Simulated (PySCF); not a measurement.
# C₅H₇F: core binding energies at several levels of theory, part 2 of 4

PySCF 2.14.0. Atoms count from 0. The steps go on from the part before.

### 5 Core holes by ΔSCF: PBE0, X2C

Job settings and geometry (Å):

```
{"job": {"kind": "xps", "xc": "PBE0"}, "charge": 0, "multiplicity": 1}
C      2.404820    -0.131975    -0.298544
C      1.108566    -0.070889    -0.137957
C     -0.195336    -0.008694     0.009192
C     -1.092128    -1.212925    -0.046061
C     -0.863703     1.316719     0.243165
F     -1.625147     1.273434     1.389825
H      3.075983    -0.295246     0.552336
H      2.862338    -0.023066    -1.288230
H     -1.677644    -1.281671     0.883620
H     -1.810830    -1.122361    -0.877882
H     -0.520002    -2.140341    -0.176368
H     -0.121093     2.124419     0.333184
H     -1.543089     1.549705    -0.597763
```

Method: delta-SCF UKS PBE0, pcX-2 on the ionised atom, pcseg-1 elsewhere, spin-free X2C.

Output:

```text
ground state, core basis on atom 0 (C), 150 functions
  cycle   1  E = -294.25948916  |g| = 4.54e-01
  cycle   2  E = -294.24126267  |g| = 5.83e-01
  cycle   3  E = -294.30128717  |g| = 6.65e-02
  cycle   4  E = -294.30206152  |g| = 2.93e-02
  cycle   5  E = -294.30226264  |g| = 1.02e-02
  cycle   6  E = -294.30228693  |g| = 2.72e-03
  cycle   7  E = -294.30228967  |g| = 4.27e-04
  E(ground) = -294.30252163 Eh
hole in C 1s of atom 0
  cycle   1  E = -283.06831386  |g| = 1.51e+00
  cycle   2  E = -282.49148764  |g| = 1.71e+00
  cycle   3  E = -283.54266988  |g| = 4.35e-01
  cycle   4  E = -283.59642941  |g| = 2.89e-01
  cycle   5  E = -283.63839340  |g| = 5.94e-02
  cycle   6  E = -283.63985420  |g| = 1.69e-02
  cycle   7  E = -283.64002743  |g| = 3.67e-03
  cycle   8  E = -283.64004886  |g| = 2.27e-03
  cycle   9  E = -283.64005912  |g| = 1.13e-03
  cycle  10  E = -283.64006360  |g| = 4.57e-04
  E(ion) = -283.64027944 Eh   <S^2> = 0.7722   hole on atom = 1.000   binding energy = 290.134 eV
ground state, core basis on atom 1 (C), 150 functions
  cycle   1  E = -294.30501379  |g| = 6.05e-02
  cycle   2  E = -294.30483648  |g| = 3.34e-02
  cycle   3  E = -294.30485913  |g| = 3.20e-02
  cycle   4  E = -294.30511694  |g| = 7.35e-04
  cycle   5  E = -294.30511636  |g| = 2.41e-04
  E(ground) = -294.30538038 Eh
hole in C 1s of atom 1
  cycle   1  E = -283.06122925  |g| = 1.52e+00
  cycle   2  E = -282.32667227  |g| = 1.87e+00
  cycle   3  E = -283.58459423  |g| = 3.70e-01
  cycle   4  E = -283.63502180  |g| = 1.56e-01
  cycle   5  E = -283.64517569  |g| = 4.57e-02
  cycle   6  E = -283.64619337  |g| = 1.63e-02
  cycle   7  E = -283.64641991  |g| = 6.34e-03
  cycle   8  E = -283.64657500  |g| = 3.83e-03
  cycle   9  E = -283.64664184  |g| = 2.70e-03
  cycle  10  E = -283.64665372  |g| = 9.99e-04
  cycle  11  E = -283.64665436  |g| = 3.77e-04
  E(ion) = -283.64689720 Eh   <S^2> = 0.8143   hole on atom = 1.000   binding energy = 290.032 eV
ground state, core basis on atom 2 (C), 150 functions
  cycle   1  E = -294.30482216  |g| = 6.12e-02
  cycle   2  E = -294.30461296  |g| = 3.62e-02
  cycle   3  E = -294.30466449  |g| = 3.29e-02
  cycle   4  E = -294.30493558  |g| = 1.59e-03
  cycle   5  E = -294.30493695  |g| = 2.70e-04
  E(ground) = -294.30514853 Eh
hole in C 1s of atom 2
  cycle   1  E = -283.05950569  |g| = 1.53e+00
  cycle   2  E = -282.27111823  |g| = 1.90e+00
  cycle   3  E = -283.54130879  |g| = 4.30e-01
  cycle   4  E = -283.60158172  |g| = 2.42e-01
  cycle   5  E = -283.63030942  |g| = 6.66e-02
  cycle   6  E = -283.63212704  |g| = 1.82e-02
  cycle   7  E = -283.63233316  |g| = 4.97e-03
  cycle   8  E = -283.63236732  |g| = 2.97e-03
  cycle   9  E = -283.63238709  |g| = 1.79e-03
  cycle  10  E = -283.63239534  |g| = 1.04e-03
  cycle  11  E = -283.63239682  |g| = 3.41e-04
  E(ion) = -283.63259187 Eh   <S^2> = 0.7779   hole on atom = 1.000   binding energy = 290.415 eV
ground state, core basis on atom 3 (C), 150 functions
  cycle   1  E = -294.30034839  |g| = 5.97e-02
  cycle   2  E = -294.30028797  |g| = 2.44e-02
  cycle   3  E = -294.30027315  |g| = 2.52e-02
  cycle   4  E = -294.30042504  |g| = 4.34e-03
  cycle   5  E = -294.30043012  |g| = 2.46e-04
  E(ground) = -294.30049107 Eh
hole in C 1s of atom 3
  cycle   1  E = -283.07510712  |g| = 1.51e+00
  cycle   2  E = -282.65731698  |g| = 1.62e+00
  cycle   3  E = -283.57251112  |g| = 3.37e-01
  cycle   4  E = -283.59811547  |g| = 2.39e-01
  cycle   5  E = -283.62797981  |g| = 2.87e-02
  cycle   6  E = -283.62831126  |g| = 1.28e-02
  cycle   7  E = -283.62839384  |g| = 4.51e-03
  cycle   8  E = -283.62840436  |g| = 1.61e-03
  cycle   9  E = -283.62840745  |g| = 7.24e-04
  cycle  10  E = -283.62840806  |g| = 5.13e-04
  cycle  11  E = -283.62840822  |g| = 1.46e-04
  E(ion) = -283.62853547 Eh   <S^2> = 0.7631   hole on atom = 1.000   binding energy = 290.399 eV
ground state, core basis on atom 4 (C), 150 functions
  cycle   1  E = -294.30483837  |g| = 6.08e-02
  cycle   2  E = -294.30479312  |g| = 2.87e-02
  cycle   3  E = -294.30484989  |g| = 2.35e-02
  cycle   4  E = -294.30494944  |g| = 3.11e-03
  cycle   5  E = -294.30495057  |g| = 4.70e-04
  E(ground) = -294.30500694 Eh
hole in C 1s of atom 4
  cycle   1  E = -283.00387580  |g| = 1.51e+00
  cycle   2  E = -281.68341992  |g| = 2.13e+00
  cycle   3  E = -283.43176928  |g| = 4.89e-01
  cycle   4  E = -283.51230827  |g| = 3.05e-01
  cycle   5  E = -283.55045884  |g| = 7.24e-02
  cycle   6  E = -283.55248625  |g| = 2.20e-02
  cycle   7  E = -283.55272386  |g| = 6.73e-03
  cycle   8  E = -283.55274641  |g| = 3.58e-03
  cycle   9  E = -283.55275655  |g| = 1.28e-03
  cycle  10  E = -283.55275853  |g| = 1.11e-03
  cycle  11  E = -283.55276041  |g| = 3.30e-04
  E(ion) = -283.55280109 Eh   <S^2> = 0.7652   hole on atom = 1.000   binding energy = 292.582 eV
ground state, core basis on atom 5 (F), 150 functions
  cycle   1  E = -294.35246812  |g| = 1.10e-01
  cycle   2  E = -294.35230407  |g| = 4.74e-02
  cycle   3  E = -294.35231141  |g| = 4.72e-02
  cycle   4  E = -294.35262870  |g| = 2.39e-03
  cycle   5  E = -294.35263006  |g| = 7.77e-04
  cycle   6  E = -294.35263014  |g| = 8.88e-05
  E(ground) = -294.35269507 Eh
hole in F 1s of atom 5
  cycle   1  E = -268.04221821  |g| = 2.60e+00
  cycle   2  E = -267.79002444  |g| = 2.19e+00
  cycle   3  E = -268.80616229  |g| = 5.39e-01
  cycle   4  E = -268.88302365  |g| = 3.46e-01
  cycle   5  E = -268.94579549  |g| = 7.39e-02
  cycle   6  E = -268.94808504  |g| = 3.08e-02
  cycle   7  E = -268.94852439  |g| = 4.12e-03
  cycle   8  E = -268.94852921  |g| = 2.84e-03
  cycle   9  E = -268.94853398  |g| = 4.79e-04
  E(ion) = -268.94844228 Eh   <S^2> = 0.7559   hole on atom = 1.000   binding energy = 691.285 eV
```

It took 51 s on 1 thread of Arm Neoverse V1, shared host; peak memory 0.57 GiB.

The holes in one table. −ε is the ground-state orbital energy:

```tsv
hole	stands for	environment	ΔSCF (eV)	−ε (eV)	⟨S²⟩
C1s on C0	C0	terminal carbon of a cumulated C=C=C unit	290.13	278.7	0.772
C1s on C1	C1	central carbon of an allene	290.03	279.0	0.814
C1s on C2	C2	terminal carbon of a cumulated C=C=C unit	290.42	279.0	0.778
C1s on C3	C3	allylic methyl carbon	290.40	278.5	0.763
C1s on C4	C4	allylic sp3 CH2 bonded to F	292.58	280.6	0.765
F1s on F5	F5	fluorine on an sp3 carbon	691.28	674.2	0.756
```

### 6 Core holes by ΔSCF: PBE, X2C

Same as in step 5 but for these lines:

```diff
@@ -1,2 +1,2 @@
-{"job": {"kind": "xps", "xc": "PBE0"}, "charge": 0, "multiplicity": 1}
+{"job": {"kind": "xps", "xc": "PBE"}, "charge": 0, "multiplicity": 1}
 C      2.404820    -0.131975    -0.298544
```

Level: delta-SCF UKS PBE, pcX-2 on the ionised atom, pcseg-1 elsewhere, spin-free X2C.

Output:

```text
ground state, core basis on atom 0 (C), 150 functions
  cycle   1  E = -294.21544462  |g| = 5.42e-01
  cycle   2  E = -294.13847087  |g| = 8.31e-01
  cycle   3  E = -294.28191529  |g| = 1.18e-01
  cycle   4  E = -294.28433357  |g| = 4.60e-02
  cycle   5  E = -294.28474824  |g| = 1.99e-02
  cycle   6  E = -294.28484911  |g| = 5.51e-03
  cycle   7  E = -294.28485701  |g| = 1.23e-03
  cycle   8  E = -294.28485653  |g| = 2.54e-04
  E(ground) = -294.28512432 Eh
hole in C 1s of atom 0
  cycle   1  E = -283.06598895  |g| = 1.52e+00
  cycle   2  E = -280.80006047  |g| = 2.47e+00
  cycle   3  E = -283.13222126  |g| = 9.83e-01
  cycle   4  E = -283.52372222  |g| = 4.98e-01
  cycle   5  E = -283.61404188  |g| = 2.35e-01
  cycle   6  E = -283.63382638  |g| = 8.96e-02
  cycle   7  E = -283.63751737  |g| = 2.98e-02
  cycle   8  E = -283.63791804  |g| = 7.82e-03
  cycle   9  E = -283.63794860  |g| = 1.92e-03
  cycle  10  E = -283.63795110  |g| = 7.19e-04
  cycle  11  E = -283.63795147  |g| = 2.45e-04
  E(ion) = -283.63820134 Eh   <S^2> = 0.7657   hole on atom = 1.000   binding energy = 289.718 eV
ground state, core basis on atom 1 (C), 150 functions
  cycle   1  E = -294.28720449  |g| = 7.55e-02
  cycle   2  E = -294.28633513  |g| = 6.30e-02
  cycle   3  E = -294.28622822  |g| = 6.64e-02
  cycle   4  E = -294.28736557  |g| = 3.30e-03
  cycle   5  E = -294.28736791  |g| = 6.19e-04
  cycle   6  E = -294.28736861  |g| = 4.14e-04
  E(ground) = -294.28767800 Eh
hole in C 1s of atom 1
  cycle   1  E = -283.06165805  |g| = 1.53e+00
  cycle   2  E = -279.34279252  |g| = 2.82e+00
  cycle   3  E = -282.97722288  |g| = 1.14e+00
  cycle   4  E = -283.52544984  |g| = 4.84e-01
  cycle   5  E = -283.56492115  |g| = 3.86e-01
  cycle   6  E = -283.63744285  |g| = 1.20e-01
  cycle   7  E = -283.64395534  |g| = 3.38e-02
  cycle   8  E = -283.64443953  |g| = 8.62e-03
  cycle   9  E = -283.64448890  |g| = 2.04e-03
  cycle  10  E = -283.64449506  |g| = 1.09e-03
  cycle  11  E = -283.64449730  |g| = 8.30e-04
  cycle  12  E = -283.64449820  |g| = 1.91e-04
  E(ion) = -283.64477958 Eh   <S^2> = 0.7859   hole on atom = 1.000   binding energy = 289.608 eV
ground state, core basis on atom 2 (C), 150 functions
  cycle   1  E = -294.28656919  |g| = 7.60e-02
  cycle   2  E = -294.28569202  |g| = 6.33e-02
  cycle   3  E = -294.28551372  |g| = 6.73e-02
  cycle   4  E = -294.28671979  |g| = 5.96e-03
  cycle   5  E = -294.28673007  |g| = 1.07e-03
  cycle   6  E = -294.28673030  |g| = 4.44e-04
  E(ground) = -294.28696961 Eh
hole in C 1s of atom 2
  cycle   1  E = -283.05657364  |g| = 1.54e+00
  cycle   2  E = -281.32251504  |g| = 2.43e+00
  cycle   3  E = -283.39573207  |g| = 6.64e-01
  cycle   4  E = -283.47228041  |g| = 5.31e-01
  cycle   5  E = -283.61582165  |g| = 1.69e-01
  cycle   6  E = -283.62738190  |g| = 5.99e-02
  cycle   7  E = -283.62927908  |g| = 1.11e-02
  cycle   8  E = -283.62932881  |g| = 4.33e-03
  cycle   9  E = -283.62933855  |g| = 1.48e-03
  cycle  10  E = -283.62933976  |g| = 7.89e-04
  cycle  11  E = -283.62934022  |g| = 2.66e-04
  E(ion) = -283.62956035 Eh   <S^2> = 0.7686   hole on atom = 1.000   binding energy = 290.003 eV
ground state, core basis on atom 3 (C), 150 functions
  cycle   1  E = -294.28310523  |g| = 7.34e-02
  cycle   2  E = -294.28292713  |g| = 3.31e-02
  cycle   3  E = -294.28262976  |g| = 4.70e-02
  cycle   4  E = -294.28314960  |g| = 1.17e-02
  cycle   5  E = -294.28318779  |g| = 8.67e-04
  cycle   6  E = -294.28318733  |g| = 3.50e-04
  E(ground) = -294.28321275 Eh
hole in C 1s of atom 3
  cycle   1  E = -283.07041748  |g| = 1.52e+00
  cycle   2  E = -281.84347718  |g| = 2.14e+00
  cycle   3  E = -283.42036989  |g| = 6.06e-01
  cycle   4  E = -283.44865343  |g| = 5.61e-01
  cycle   5  E = -283.62192303  |g| = 8.38e-02
  cycle   6  E = -283.62233303  |g| = 7.59e-02
  cycle   7  E = -283.62530918  |g| = 1.80e-02
  cycle   8  E = -283.62546609  |g| = 3.36e-03
  cycle   9  E = -283.62547137  |g| = 1.26e-03
  cycle  10  E = -283.62547141  |g| = 3.86e-04
  E(ion) = -283.62558818 Eh   <S^2> = 0.7605   hole on atom = 1.000   binding energy = 290.009 eV
ground state, core basis on atom 4 (C), 150 functions
  cycle   1  E = -294.28720484  |g| = 7.64e-02
  cycle   2  E = -294.28681233  |g| = 5.56e-02
  cycle   3  E = -294.28697153  |g| = 4.72e-02
  cycle   4  E = -294.28734894  |g| = 9.85e-03
  cycle   5  E = -294.28737430  |g| = 2.00e-03
  cycle   6  E = -294.28737553  |g| = 4.49e-04
  E(ground) = -294.28746188 Eh
hole in C 1s of atom 4
  cycle   1  E = -283.00263127  |g| = 1.52e+00
  cycle   2  E = -279.46521908  |g| = 2.81e+00
  cycle   3  E = -280.62199349  |g| = 2.37e+00
  cycle   4  E = -283.48371265  |g| = 4.19e-01
  cycle   5  E = -283.50883236  |g| = 3.55e-01
  cycle   6  E = -283.54840021  |g| = 1.05e-01
  cycle   7  E = -283.55373145  |g| = 3.65e-02
  cycle   8  E = -283.55433327  |g| = 1.25e-02
  cycle   9  E = -283.55440642  |g| = 5.50e-03
  cycle  10  E = -283.55442396  |g| = 1.09e-03
  cycle  11  E = -283.55442535  |g| = 3.70e-04
  E(ion) = -283.55449266 Eh   <S^2> = 0.7622   hole on atom = 1.000   binding energy = 292.059 eV
ground state, core basis on atom 5 (F), 150 functions
  cycle   1  E = -294.33470101  |g| = 1.38e-01
  cycle   2  E = -294.33400752  |g| = 8.00e-02
  cycle   3  E = -294.33375636  |g| = 9.09e-02
  cycle   4  E = -294.33493706  |g| = 3.10e-03
  cycle   5  E = -294.33493851  |g| = 2.14e-03
  cycle   6  E = -294.33494128  |g| = 2.29e-04
  E(ground) = -294.33501903 Eh
hole in F 1s of atom 5
  cycle   1  E = -268.03032434  |g| = 2.61e+00
  cycle   2  E = -266.55485411  |g| = 2.75e+00
  cycle   3  E = -267.98081911  |g| = 1.29e+00
  cycle   4  E = -268.74360580  |g| = 6.11e-01
  cycle   5  E = -268.87820393  |g| = 3.38e-01
  cycle   6  E = -268.93264358  |g| = 1.22e-01
  cycle   7  E = -268.93791459  |g| = 6.73e-02
  cycle   8  E = -268.94036360  |g| = 4.89e-03
  cycle   9  E = -268.94037208  |g| = 1.65e-03
  cycle  10  E = -268.94037422  |g| = 5.88e-04
  cycle  11  E = -268.94037443  |g| = 8.37e-05
  E(ion) = -268.94023660 Eh   <S^2> = 0.7549   hole on atom = 1.000   binding energy = 691.027 eV
```

It took 27 s on 1 thread of Arm Neoverse V1, shared host; peak memory 0.57 GiB.

The holes in one table. −ε is the ground-state orbital energy:

```tsv
hole	stands for	environment	ΔSCF (eV)	−ε (eV)	⟨S²⟩
C1s on C0	C0	terminal carbon of a cumulated C=C=C unit	289.72	269.4	0.766
C1s on C1	C1	central carbon of an allene	289.61	269.6	0.786
C1s on C2	C2	terminal carbon of a cumulated C=C=C unit	290.00	269.7	0.769
C1s on C3	C3	allylic methyl carbon	290.01	269.2	0.760
C1s on C4	C4	allylic sp3 CH2 bonded to F	292.06	271.2	0.762
F1s on F5	F5	fluorine on an sp3 carbon	691.03	660.2	0.755
```

### 7 Core-electron binding energies: HF, X2C

Same as in step 6 but for these lines:

```diff
@@ -1,2 +1,2 @@
-{"job": {"kind": "xps", "xc": "PBE"}, "charge": 0, "multiplicity": 1}
+{"job": {"kind": "xps", "xc": "HF"}, "charge": 0, "multiplicity": 1}
 C      2.404820    -0.131975    -0.298544
```

With the program's defaults for keys left out, this is: delta-SCF UKS HF, pcX-2 on the ionised atom, pcseg-1 elsewhere, spin-free X2C.

Output:

```text
ground state, core basis on atom 0 (C), 150 functions
  cycle   1  E = -292.78441712  |g| = 5.83e-01
  cycle   2  E = -292.86522995  |g| = 3.05e-01
  cycle   3  E = -292.88297919  |g| = 7.36e-02
  cycle   4  E = -292.88468277  |g| = 1.65e-02
  cycle   5  E = -292.88476937  |g| = 3.88e-03
  cycle   6  E = -292.88477729  |g| = 1.47e-03
  cycle   7  E = -292.88477864  |g| = 6.29e-04
  cycle   8  E = -292.88477889  |g| = 1.61e-04
  E(ground) = -292.88477889 Eh
hole in C 1s of atom 0
  cycle   1  E = -281.63395924  |g| = 1.49e+00
  cycle   2  E = -281.97138496  |g| = 8.33e-01
  cycle   3  E = -282.20202691  |g| = 1.24e-01
  cycle   4  E = -282.21012560  |g| = 3.82e-02
  cycle   5  E = -282.21136826  |g| = 2.07e-02
  cycle   6  E = -282.21236298  |g| = 1.31e-02
  cycle   7  E = -282.21281204  |g| = 9.24e-03
  cycle   8  E = -282.21320990  |g| = 6.68e-03
  cycle   9  E = -282.21351785  |g| = 4.38e-03
  cycle  10  E = -282.21364107  |g| = 3.66e-03
  cycle  11  E = -282.21373251  |g| = 3.20e-03
  cycle  12  E = -282.21386326  |g| = 2.48e-03
  cycle  13  E = -282.21395345  |g| = 1.67e-03
  cycle  14  E = -282.21399837  |g| = 6.71e-04
  cycle  15  E = -282.21400123  |g| = 2.10e-04
  E(ion) = -282.21400123 Eh   <S^2> = 0.9044   hole on atom = 1.000   binding energy = 290.367 eV
ground state, core basis on atom 1 (C), 150 functions
  cycle   1  E = -292.88835785  |g| = 2.87e-02
  cycle   2  E = -292.88845256  |g| = 6.62e-03
  cycle   3  E = -292.88846189  |g| = 3.70e-03
  cycle   4  E = -292.88846516  |g| = 4.18e-04
  E(ground) = -292.88846516 Eh
hole in C 1s of atom 1
  cycle   1  E = -281.62412392  |g| = 1.50e+00
  cycle   2  E = -281.87855562  |g| = 9.99e-01
  cycle   3  E = -282.20969599  |g| = 1.34e-01
  cycle   4  E = -282.22018224  |g| = 4.11e-02
  cycle   5  E = -282.22234353  |g| = 2.81e-02
  cycle   6  E = -282.22508279  |g| = 2.28e-02
  cycle   7  E = -282.22776088  |g| = 2.07e-02
  cycle   8  E = -282.23228261  |g| = 1.47e-02
  cycle   9  E = -282.23388779  |g| = 7.53e-03
  cycle  10  E = -282.23379918  |g| = 5.87e-03
  cycle  11  E = -282.23397551  |g| = 1.57e-03
  cycle  12  E = -282.23397957  |g| = 4.93e-04
  E(ion) = -282.23397957 Eh   <S^2> = 1.2702   hole on atom = 1.000   binding energy = 289.923 eV
ground state, core basis on atom 2 (C), 150 functions
  cycle   1  E = -292.88960843  |g| = 3.07e-02
  cycle   2  E = -292.88972835  |g| = 8.52e-03
  cycle   3  E = -292.88974255  |g| = 4.40e-03
  cycle   4  E = -292.88974726  |g| = 4.17e-04
  E(ground) = -292.88974726 Eh
hole in C 1s of atom 2
  cycle   1  E = -281.63024218  |g| = 1.51e+00
  cycle   2  E = -281.90966585  |g| = 9.25e-01
  cycle   3  E = -282.19901676  |g| = 1.43e-01
  cycle   4  E = -282.20925805  |g| = 3.86e-02
  cycle   5  E = -282.21056537  |g| = 2.17e-02
  cycle   6  E = -282.21161448  |g| = 1.51e-02
  cycle   7  E = -282.21238917  |g| = 1.15e-02
  cycle   8  E = -282.21307503  |g| = 8.85e-03
  cycle   9  E = -282.21367652  |g| = 6.05e-03
  cycle  10  E = -282.21396456  |g| = 4.99e-03
  cycle  11  E = -282.21412529  |g| = 4.57e-03
  cycle  12  E = -282.21439021  |g| = 3.82e-03
  cycle  13  E = -282.21471478  |g| = 2.31e-03
  cycle  14  E = -282.21478258  |g| = 8.93e-04
  cycle  15  E = -282.21477729  |g| = 7.09e-04
  cycle  16  E = -282.21478379  |g| = 1.92e-04
  E(ion) = -282.21478379 Eh   <S^2> = 1.0152   hole on atom = 1.000   binding energy = 290.481 eV
ground state, core basis on atom 3 (C), 150 functions
  cycle   1  E = -292.88276437  |g| = 2.59e-02
  cycle   2  E = -292.88284333  |g| = 6.59e-03
  cycle   3  E = -292.88285302  |g| = 3.30e-03
  cycle   4  E = -292.88285576  |g| = 5.51e-04
  cycle   5  E = -292.88285590  |g| = 2.22e-04
  E(ground) = -292.88285590 Eh
hole in C 1s of atom 3
  cycle   1  E = -281.64432013  |g| = 1.49e+00
  cycle   2  E = -282.00395915  |g| = 7.51e-01
  cycle   3  E = -282.19094908  |g| = 1.08e-01
  cycle   4  E = -282.19612270  |g| = 2.87e-02
  cycle   5  E = -282.19675490  |g| = 1.63e-02
  cycle   6  E = -282.19723911  |g| = 8.91e-03
  cycle   7  E = -282.19744323  |g| = 3.89e-03
  cycle   8  E = -282.19748449  |g| = 2.61e-03
  cycle   9  E = -282.19750781  |g| = 2.34e-03
  cycle  10  E = -282.19752650  |g| = 2.26e-03
  cycle  11  E = -282.19755799  |g| = 2.21e-03
  cycle  12  E = -282.19766255  |g| = 2.05e-03
  cycle  13  E = -282.19790241  |g| = 1.57e-03
  cycle  14  E = -282.19795739  |g| = 1.19e-03
  cycle  15  E = -282.19799776  |g| = 8.10e-04
  cycle  16  E = -282.19799557  |g| = 9.47e-04
  cycle  17  E = -282.19801114  |g| = 3.63e-04
  E(ion) = -282.19801114 Eh   <S^2> = 0.8773   hole on atom = 1.000   binding energy = 290.749 eV
ground state, core basis on atom 4 (C), 150 functions
  cycle   1  E = -292.88792612  |g| = 3.41e-02
  cycle   2  E = -292.88809703  |g| = 6.87e-03
  cycle   3  E = -292.88810823  |g| = 3.20e-03
  cycle   4  E = -292.88811055  |g| = 6.56e-04
  cycle   5  E = -292.88811073  |g| = 2.59e-04
  E(ground) = -292.88811073 Eh
hole in C 1s of atom 4
  cycle   1  E = -281.56385285  |g| = 1.49e+00
  cycle   2  E = -281.88818239  |g| = 8.20e-01
  cycle   3  E = -282.10131271  |g| = 1.52e-01
  cycle   4  E = -282.11024117  |g| = 4.68e-02
  cycle   5  E = -282.11138650  |g| = 1.94e-02
  cycle   6  E = -282.11204982  |g| = 1.22e-02
  cycle   7  E = -282.11246532  |g| = 6.76e-03
  cycle   8  E = -282.11260323  |g| = 4.19e-03
  cycle   9  E = -282.11267048  |g| = 3.21e-03
  cycle  10  E = -282.11271362  |g| = 2.81e-03
  cycle  11  E = -282.11276247  |g| = 2.63e-03
  cycle  12  E = -282.11281388  |g| = 2.54e-03
  cycle  13  E = -282.11288856  |g| = 2.43e-03
  cycle  14  E = -282.11307944  |g| = 2.05e-03
  cycle  15  E = -282.11327207  |g| = 1.40e-03
  cycle  16  E = -282.11326917  |g| = 1.29e-03
  cycle  17  E = -282.11329958  |g| = 8.03e-04
  cycle  18  E = -282.11330818  |g| = 6.13e-04
  cycle  19  E = -282.11331163  |g| = 4.07e-04
  E(ion) = -282.11331163 Eh   <S^2> = 0.9058   hole on atom = 1.000   binding energy = 293.197 eV
ground state, core basis on atom 5 (F), 150 functions
  cycle   1  E = -292.93805016  |g| = 3.83e-02
  cycle   2  E = -292.93813218  |g| = 8.34e-03
  cycle   3  E = -292.93814054  |g| = 4.60e-03
  cycle   4  E = -292.93814355  |g| = 5.62e-04
  cycle   5  E = -292.93814372  |g| = 1.86e-04
  E(ground) = -292.93814372 Eh
hole in F 1s of atom 5
  cycle   1  E = -266.63596342  |g| = 2.56e+00
  cycle   2  E = -267.30383224  |g| = 1.18e+00
  cycle   3  E = -267.53169287  |g| = 8.54e-02
  cycle   4  E = -267.53392416  |g| = 2.07e-02
  cycle   5  E = -267.53423743  |g| = 1.14e-02
  cycle   6  E = -267.53433762  |g| = 3.52e-03
  cycle   7  E = -267.53435131  |g| = 1.14e-03
  cycle   8  E = -267.53435343  |g| = 6.40e-04
  cycle   9  E = -267.53435473  |g| = 4.98e-04
  E(ion) = -267.53435473 Eh   <S^2> = 0.7620   hole on atom = 1.000   binding energy = 691.272 eV
```

Run time: 33 s. Hardware: 1 thread of Arm Neoverse V1, shared host; peak memory 0.57 GiB.

The holes in one table. −ε is the ground-state orbital energy:

```tsv
hole	stands for	environment	ΔSCF (eV)	−ε (eV)	⟨S²⟩
C1s on C0	C0	terminal carbon of a cumulated C=C=C unit	290.37 (doubtful)	306.1	0.904
C1s on C1	C1	central carbon of an allene	289.92 (doubtful)	306.5	1.270
C1s on C2	C2	terminal carbon of a cumulated C=C=C unit	290.48 (doubtful)	306.4	1.015
C1s on C3	C3	allylic methyl carbon	290.75 (doubtful)	305.8	0.877
C1s on C4	C4	allylic sp3 CH2 bonded to F	293.20 (doubtful)	308.1	0.906
F1s on F5	F5	fluorine on an sp3 carbon	691.27	715.7	0.762
```

Doubtful: the ion did not converge, its hole moved, or its ⟨S²⟩ is well above 0.75.

(Part 2 of 4 ends here.)
